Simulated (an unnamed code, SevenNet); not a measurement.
# Si (P6₃/mmc, No. 194, 4 atoms in the cell; start mp-165; another form than the element's usual one): lattice parameter c by level of theory

No measured value is used here.

Q: Put these levels in order of the lattice parameter c that they give for Si (P6₃/mmc, No. 194, 4 atoms in the cell; start mp-165; another form than the element's usual one), smallest first: HSE06 (unnamed code), PBE (unnamed code), SevenNet-0.

A: HSE06 (6.327 Å), PBE (6.365 Å), SevenNet-0 (6.399 Å)

HSE06, PBE, SevenNet-0: the relaxation could not lower the start's symmetry, so the cell can be a saddle point above a distorted one. Cutoffs and k meshes differ between the levels. The unnamed code's density-functional and Hartree–Fock values are scalar-relativistic unless marked +SOC, with PAW data made under PBE.

Machine-learned potentials (SevenNet-0) are trained on DFT data: a solid inside that data is no test of them.

A start named mp-… is a Materials Project structure, which need not be a measured phase.
